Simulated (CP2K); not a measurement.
# [Si2NH6]− (SMILES [SiH2-]N[SiH3]) at GFN2-xTB

What is the vertical electron affinity of [Si2NH6]− at GFN2-xTB? 

The results are computed with CP2K 2026.2.

5 further runs of the same task are left out: 3 that didn't finish, 2 set aside as unsound or not needed.

## 1. The system as given

The species is [Si2NH6]− (9 atoms), meant as a singlet with charge -1. SMILES: `[SiH2-]N[SiH3]`. The shape is that of a GFN2-xTB optimisation. This is one conformer, not always the lowest.

Bond lengths: Si1–N2 1.796 Å, N2–Si3 1.688 Å, Si1–H4 1.524 Å, Si1–H5 1.517 Å, N2–H6 1.015 Å, Si3–H7 1.504 Å, Si3–H8 1.481 Å, Si3–H9 1.466 Å. Some angles: Si1–N2–Si3 100.2°, Si1–N2–H6 122.4°, Si3–N2–H6 120.1°, N2–Si1–H4 101.1°, N2–Si1–H5 97.9°, N2–Si3–H7 109.0°, N2–Si3–H8 120.4°, N2–Si3–H9 108.8°, H4–Si1–H5 96.6°, H7–Si3–H8 102.4°.

## 2. Energy and forces at GFN2-xTB

Input file molecule.pdb:

```
HETATM    1 Si   MOL A   1      -1.282   0.758  -0.484  1.00  0.00          SI
HETATM    2 N    MOL A   1       0.480   0.643  -0.155  1.00  0.00           N
HETATM    3 Si   MOL A   1       0.511  -0.723   0.837  1.00  0.00          SI
HETATM    4 H    MOL A   1      -1.396  -0.070  -1.758  1.00  0.00           H
HETATM    5 H    MOL A   1      -1.281   2.117  -1.158  1.00  0.00           H
HETATM    6 H    MOL A   1       1.178   0.760  -0.882  1.00  0.00           H
HETATM    7 H    MOL A   1       1.941  -1.133   1.060  1.00  0.00           H
HETATM    8 H    MOL A   1      -0.117  -1.988   0.390  1.00  0.00           H
HETATM    9 H    MOL A   1      -0.033  -0.365   2.150  1.00  0.00           H
END
```

Input file molecule.inp:

```
&GLOBAL
   PROJECT molecule
   RUN_TYPE ENERGY_FORCE
   PRINT_LEVEL MEDIUM
&END GLOBAL
&FORCE_EVAL
   METHOD QS
   &DFT
      CHARGE -1
      MULTIPLICITY 1
      &QS
         METHOD XTB
         EPS_DEFAULT 1.0E-10
         &XTB
            GFN_TYPE TBLITE
            &TBLITE
               METHOD GFN2
            &END TBLITE
            CHECK_ATOMIC_CHARGES F
         &END XTB
      &END QS
      # no periodic images
      &POISSON
         PERIODIC NONE
         POISSON_SOLVER ANALYTIC
      &END POISSON
      # self-consistent field
      &SCF
         SCF_GUESS ATOMIC
         EPS_SCF 1.0E-06
         MAX_SCF 150
         ADDED_MOS 4
         &DIAGONALIZATION
            ALGORITHM STANDARD
         &END DIAGONALIZATION
         &MIXING
            METHOD DIRECT_P_MIXING
            ALPHA 0.4
         &END MIXING
         &SMEAR ON
            METHOD FERMI_DIRAC
            ELECTRONIC_TEMPERATURE [K] 300
         &END SMEAR
      &END SCF
      &PRINT
         &MOMENTS
            PERIODIC F
            REFERENCE COM
            MAX_MOMENT 1
         &END MOMENTS
         &MO ON
            ENERGIES T
            OCCUPATION_NUMBERS T
            NDIGITS 6
            &EACH
               QS_SCF 0
            &END EACH
            ADD_LAST NUMERIC
         &END MO
         &HIRSHFELD OFF
         &END HIRSHFELD
      &END PRINT
   &END DFT
   &SUBSYS
      # box in angstrom
      &CELL
         ABC [angstrom] 15.3 16.1 15.9
         PERIODIC NONE
      &END CELL
      &TOPOLOGY
         COORD_FILE_NAME molecule.pdb
         COORD_FILE_FORMAT PDB
         CONN_FILE_FORMAT OFF
         &CENTER_COORDINATES
         &END CENTER_COORDINATES
      &END TOPOLOGY
   &END SUBSYS
   &PRINT
      &FORCES ON
      &END FORCES
   &END PRINT
&END FORCE_EVAL
```

Run with:

```sh
$ OMP_NUM_THREADS=1 cp2k.psmp -i molecule.inp > molecule.out 2>&1
```

What it wrote, shortened:

```text
CP2K| version string:                                       CP2K version 2026.2
[...]
 GLOBAL| Method name                                                        CP2K
[...]
 GLOBAL| Run type                                                   ENERGY_FORCE
[...]
                             - Atoms:                                          9
[...]
                             - Spherical basis functions:                     28
[...]
 Number of electrons:                                                         20
[...]
  *** SCF run converged in    21 steps ***
[...]
  Fermi energy:                                                -0.00765619129774
[...]
 TB_DIPOLE| Moment [Debye]         -0.44573289      -0.40605410       1.94663399
 TB_DIPOLE| Derivative [a.u.]       0.00000000       0.00000000       0.00000000
[...]
 ENERGY| Total FORCE_EVAL ( QS ) energy [hartree]             -9.598266018223260
 FORCES| Atomic forces [hartree/bohr]
 FORCES|   Atom     x               y               z               |f|
 FORCES|      1 -9.57344879E-05 -1.62758241E-05 -2.59463301E-04   2.77040068E-04
 FORCES|      2  3.03032722E-04  6.06606338E-04 -6.69885159E-04   9.53176902E-04
 FORCES|      3 -2.09497704E-04 -6.70184606E-04  1.55371951E-04   7.19150289E-04
 FORCES|      4 -3.64811719E-06  8.75835441E-05  1.48956819E-04   1.72836107E-04
 FORCES|      5  2.97562201E-05 -2.14411736E-04  1.73556747E-04   2.77452284E-04
 FORCES|      6 -1.22160278E-04 -8.79993431E-06  2.33372583E-04   2.63558978E-04
 FORCES|      7  1.89290856E-04 -1.29748375E-05 -6.54248101E-06   1.89847778E-04
 FORCES|      8  6.59962282E-07  2.03055388E-04  8.93568503E-05   2.21848085E-04
 FORCES|      9 -9.16991732E-05  2.54016678E-05  1.35275992E-04   1.65389168E-04
 FORCES| Sum     6.17995238E-18 -4.68714152E-17 -9.35124374E-17
 FORCES| Total atomic force                                       1.04784051E-16
[...]
```

Run time: 0.95 s. Hardware: 1 thread of Intel Xeon 6975P-C (Granite Rapids), shared host; peak memory 0.19 GiB.

## 3. Doublet [Si2NH6]2−, same level

molecule.pdb is that of step 2.

Input file molecule.inp:

```
&FORCE_EVAL
    METHOD QS
    &DFT
        CHARGE -2
        MULTIPLICITY 2
        UNRESTRICTED_KOHN_SHAM T
        &QS
            METHOD XTB
            EPS_DEFAULT 1.0E-10
            &XTB
                GFN_TYPE TBLITE
                &TBLITE
                    METHOD GFN2
                &END TBLITE
                CHECK_ATOMIC_CHARGES F
            &END XTB
        &END QS
        &POISSON
            PERIODIC NONE
            POISSON_SOLVER ANALYTIC
        &END POISSON
        &SCF
            SCF_GUESS ATOMIC
            EPS_SCF 1.0E-06
            MAX_SCF 150
            ADDED_MOS 2
            &DIAGONALIZATION
                ALGORITHM STANDARD
            &END DIAGONALIZATION
            &MIXING
                METHOD DIRECT_P_MIXING
                ALPHA 0.4
            &END MIXING
            &SMEAR ON
                METHOD FERMI_DIRAC
                ELECTRONIC_TEMPERATURE [K] 300
            &END SMEAR
        &END SCF
        &PRINT
            &MOMENTS
                PERIODIC F
                REFERENCE COM
                MAX_MOMENT 1
            &END MOMENTS
            &MO ON
                ENERGIES T
                OCCUPATION_NUMBERS T
                NDIGITS 6
                &EACH
                    QS_SCF 0
                &END EACH
                ADD_LAST NUMERIC
            &END MO
            &HIRSHFELD OFF
            &END HIRSHFELD
        &END PRINT
    &END DFT
    &SUBSYS
        &CELL
            ABC [angstrom] 15.3 16.1 15.9
            PERIODIC NONE
        &END CELL
        &TOPOLOGY
            COORD_FILE_NAME molecule.pdb
            COORD_FILE_FORMAT PDB
            CONN_FILE_FORMAT OFF
            &CENTER_COORDINATES
            &END CENTER_COORDINATES
        &END TOPOLOGY
    &END SUBSYS
    &PRINT
        &FORCES ON
        &END FORCES
    &END PRINT
&END FORCE_EVAL

&GLOBAL
    PROJECT molecule
    RUN_TYPE ENERGY_FORCE
    PRINT_LEVEL MEDIUM
&END GLOBAL
```

Run with:

```sh
$ OMP_NUM_THREADS=1 cp2k.psmp -i molecule.inp > molecule.out 2>&1
```

What it wrote, shortened:

```text
CP2K| version string:                                       CP2K version 2026.2
[...]
 GLOBAL| Method name                                                        CP2K
[...]
 GLOBAL| Run type                                                   ENERGY_FORCE
[...]
                             - Atoms:                                          9
[...]
                             - Spherical basis functions:                     28
[...]
 Number of electrons:                                                         11
[...]
  *** SCF run converged in    24 steps ***
[...]
  Fermi energy:                                                 0.23992894292570
[...]
 TB_DIPOLE| Moment [Debye]         -0.65362706       0.18383905       2.56077748
 TB_DIPOLE| Derivative [a.u.]       0.00000000       0.00000000       0.00000000
[...]
 ENERGY| Total FORCE_EVAL ( QS ) energy [hartree]             -9.467951025931104
 FORCES| Atomic forces [hartree/bohr]
 FORCES|   Atom     x               y               z               |f|
 FORCES|      1 -2.35967942E-02 -9.35925743E-03  1.86288234E-02   3.14870998E-02
 FORCES|      2  7.98375208E-03  9.37402113E-03 -5.80678035E-03   1.36136427E-02
 FORCES|      3 -4.83015153E-02 -1.08967110E-02  1.65803940E-02   5.22176614E-02
 FORCES|      4 -8.84724590E-04 -7.09889254E-03 -1.21304061E-02   1.40827471E-02
 FORCES|      5  6.18487552E-03  1.69437111E-02 -8.79084010E-03   2.00654155E-02
 FORCES|      6  2.60188036E-02  1.07423070E-02 -1.63380000E-02   3.25469744E-02
 FORCES|      7  2.77923992E-02  4.06522994E-03 -5.30610473E-03   2.85849312E-02
 FORCES|      8  5.77716660E-04 -9.34140294E-03  5.81846350E-04   9.37731895E-03
 FORCES|      9  4.22548710E-03 -4.42900519E-03  1.25810676E-02   1.39912148E-02
 FORCES| Sum     1.37910516E-16 -1.21430643E-16 -8.84708973E-17
 FORCES| Total atomic force                                       2.03940705E-16
[...]
```

Wall time 1.1 s (1 thread of Intel Xeon 6975P-C (Granite Rapids), shared host); peak memory 0.18 GiB.

## 4. What came out

Level: GFN2-xTB.

| quantity | value |
| --- | --- |
| singlet [Si2NH6]−: total energy | -9.59827 Eh |
| singlet [Si2NH6]−: HOMO energy | -2.49 eV |
| singlet [Si2NH6]−: LUMO energy | 0.69 eV |
| singlet [Si2NH6]−: HOMO–LUMO gap | 3.18 eV |
| singlet [Si2NH6]−: largest force on an atom | 0.049 eV/Å |
| doublet [Si2NH6]2−: total energy | -9.46795 Eh |
| doublet [Si2NH6]2−: HOMO energy (highest over α and β) | 6.37 eV |
| doublet [Si2NH6]2−: LUMO energy (lowest over α and β) | 6.69 eV |
| doublet [Si2NH6]2−: largest force on an atom | 2.685 eV/Å |
| vertical electron affinity (to the doublet dianion) | -3.546 eV |

What this shows: The dianion lies 3.55 eV (342 kJ/mol) above the anion: the electron isn't bound at this level. The HOMO (doublet [Si2NH6]2−) lies at positive energy, 6.37 eV: the electron is unbound at this level or held by a compact basis; values depend on the basis.
